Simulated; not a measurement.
Potential energy surface of H3, doublet: collinear H-H-H surface. Scanned: first H-H distance and second H-H distance.

Computed with unrestricted PBE0/aug-cc-pVQZ.

Energy in kcal/mol above the lowest grid point; x is the first H-H distance (Å), y the second H-H distance (Å).

```
|1000124699999|
|2000124699999|
|2100124689999|
|3110124589999|
|4211123468999|
|4211112356778|
|5321112234555|
|6431111122222|
|7532111111111|
|9643211111000|
|9864322110000|
|9986543221100|
|9999865543221|
```
Scale: ten equal steps from 0.0 (start of '0') to 37.0 (end of '9'), in the order '0123456789'; the grid is unevenly spaced: the columns, left to right, are x = 0.63, 0.68, 0.73, 0.81, 0.86, 0.94, 1.02, 1.09, 1.20, 1.40, 1.60, 1.74, 2.15; the rows, bottom to top, are y = 0.63, 0.69, 0.75, 0.82, 0.88, 0.94, 1.04, 1.13, 1.22, 1.38, 1.50, 1.83, 2.15.

Values above 37 kcal/mol are shown as the top step.

**Question.** List the wells on the grid and the pass between the two lowest.

**Answer.** Points that lie below all their neighbours on the grid: x = 2.15, y = 0.75 on the edge of the grid (0.0 kcal/mol); x = 0.73, y = 2.15 on the edge of the grid (0.1 kcal/mol). The lowest path on the grid from the first to the second passes x = 0.94, y = 0.94 at 5.3 kcal/mol.
